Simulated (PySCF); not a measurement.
**How good is the calculation?**

Mapped SMILES: `[CH2:1]=[CH:2][S:3][CH2:4][CH3:5]`. Hydrogens are named by the atom that carries them. Ha(C1) is cis to S3; Hb(C1) is trans to S3.

Published estimates (parent shift plus substituent increments) and measurements: δ 13C C2 132.3; C1 110.5 ppm (estimated from measurements, as parent shift plus tabulated substituent increment; solution, not stated per compound (mostly CDCl3 or CCl4); Pretsch, Buehlmann, Badertscher, Structure Determination of Organic Compounds, 4th ed. (2009)).

Relativity neglected, equivalent nuclei averaged, in vacuum, one conformer. NMR shieldings at B97-2/pcSseg-2/GIAO; coordinates at the PBE0-D3(BJ)/def2-TZVP level; PySCF 2.14.0 with density-fitted response routines.

Q: What does the calculation give, and how does it compare?

A: 
Reference values: estimated from measurements, as parent shift plus tabulated substituent increment (solution, not stated per compound (mostly CDCl3 or CCl4); Pretsch, Buehlmann, Badertscher, Structure Determination of Organic Compounds, 4th ed. (2009)).
| atoms | quantity | reference | computed | computed, scaled |
| --- | --- | --- | --- | --- |
| C2 | δ 13C | 132.3 | 143.1 | 132.1 |
| C1 | δ 13C | 110.5 | 108.8 | 102.9 |

Computed shifts are σ(ref) − σ with the named reference compound (TMS for H and C) calculated as an isolated molecule at the same level. The measured values may be among those fitted. Shieldings were converted by linear fits to measured shifts (mostly CDCl3, TMS scale, for H and C): 13C: δ = 176.83 − 0.965σ -4.0 per attached S (rms 2.0 ppm, 507 shifts, 2.1 ppm with the 1 outlier that the fit left out). Occasional misses reach two or three times the rms, and more in compound classes unlike the fitted ones.

Q: How far are the unscaled 13C shifts from the references?

A: Mean signed difference +4.55 ppm, mean absolute 6.25 ppm over 2 comparisons; the largest is +10.8 ppm at C2 (alkene CH).

The B97-2/pcSseg-2 NMR shielding run behind this (13 atoms in its input) took 26 s (wall time) on one thread of Intel Xeon 6975P-C, with a peak memory of 1.4 GiB. The host was shared, so the time is rough.
